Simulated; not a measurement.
Input file:

```yaml
crystal:
  periodic: [false, false, false]
  atoms:
    - { symbol: B, position_ang: [0.0, 0.0, 0.0] }
    - { symbol: H, position_ang: [0.0, 0.0, 1.54] }
    - { symbol: H, position_ang: [1.0305, 0.0, -0.595] }
    - { symbol: H, position_ang: [-1.0305, 0.0, -0.595] }
    - { symbol: "N", position_ang: [0.0773, -1.7539, 0.5833] }
    - { symbol: H, position_ang: [-0.441, -2.5119, 0.0539] }
    - { symbol: H, position_ang: [0.64, -2.0009, 1.4471] }
    - { symbol: H, position_ang: [0.0395, -0.8969, 1.5631] }
basis:
  gaussian: { orbitals: def2-SVP }
hamiltonian:
  xc: b3lyp
relax:
  f_tol: 0.15
  max_steps: 25
  restrain:
    - { distance: [0, 4], at: 1.55, k: 30.0 }
    - { distance: [7, 1], at: 0.66, k: 30.0 }
    - { distance: [0, 1], at: 2.39, k: 30.0 }
    - { distance: [7, 4], at: 2.26, k: 30.0 }
output:
  orbitals: {}
```

Launched with:

```bash
$ dft run input.yaml --threads 1 --pin off --max-ram 2048MiB --backend cpu --events-out ev --progress --plain --runs-dir out
```

Hardware: 1 thread of Arm Neoverse V2, on a shared host.

Q: Roughly how long does this run take, and how much memory?

A: 12 s, with a peak of 0.11 GiB, for 11 ionic steps.
